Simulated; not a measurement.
A run for the program: R-RI-MP2/aug-cc-pV(T+d)Z on SO2 (SMILES O=S=O) with ghost functions. Files ending in .json are basis or fitting sets from the Basis Set Exchange.

Input:
```yaml
crystal:
  periodic: [false, false, false]
  atoms:
    - {symbol: O, position_ang: [-1.18127119, 0.41576998, 3.32917710]}
    - {symbol: S, position_ang: [0.02150915, -0.36839080, 3.24468627]}
    - {symbol: O, position_ang: [1.29227550, 0.30419351, 3.28348486]}
basis:
  gaussian:
    orbitals: aug-cc-pV_T+d_Z.json
    fitting: {mean_field: def2-universal-JKFIT, correlation: aug-cc-pVTZ-RIFIT.json}
    ghost_atoms:
      - {symbol: C, position_ang: [-0.02306616, 0.00422561, -0.17709725]}
      - {symbol: H, position_ang: [-0.03907513, 0.12355951, -1.25930005]}
      - {symbol: H, position_ang: [0.86418262, -0.56111658, 0.10647399]}
      - {symbol: H, position_ang: [0.00303375, 0.98590100, 0.29381095]}
      - {symbol: H, position_ang: [-0.92088547, -0.52784440, 0.13624174]}
magnetization: {spin_polarized: false}
correlation: {method: mp2, electrons: outside_noble_gas}
scf: {lower_state_search: off}
```

Question: Predict the final total energy.

Answer: -547.9797 hartree.
